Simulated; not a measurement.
Basis-set extrapolation for C4H6F2, SMILES `C/C=C(/F)CF` (PBE0-D4/def2-TZVP geometry, frozen core). Multiplicity 1, RHF reference.

```tsv
	def2-TZVPP	def2-QZVPP
HF	-353.956990	-353.972554
MP2 correlation	-1.155140	-1.246158
CCSD(T) correlation	-1.235643	not run
```

Energies in hartree. Use E(X) = E(∞) + A·exp(−7.88·√X) for Hartree–Fock and E(X) = E(∞) + B·X^(−2.97) for correlation, with X = 3 and 4, and add CCSD(T) minus MP2 of the smaller set to the MP2 limit.

Problem. What is the CCSD(T) energy at the basis-set limit?

Solution. HF limit: -353.972554 + (-0.015564) × 0.13774 = -353.97470. MP2 limit: -1.246158 + (-0.091018) × 0.74074 = -1.31358. Higher-order term: -1.235643 − (-1.155140) = -0.08050. Total: -355.36878 hartree, 462.5 kJ/mol below CCSD(T)/def2-TZVPP.

Wall-clock times of runs on this molecule (12 atoms): PBE0-D4/def2-TZVPP single point, 3.5 s; CCSD(T)/def2-TZVPP single point, 6.1 min. They ran on 4 threads of Arm Neoverse V1. The hosts were shared with other jobs. The program was a development build.
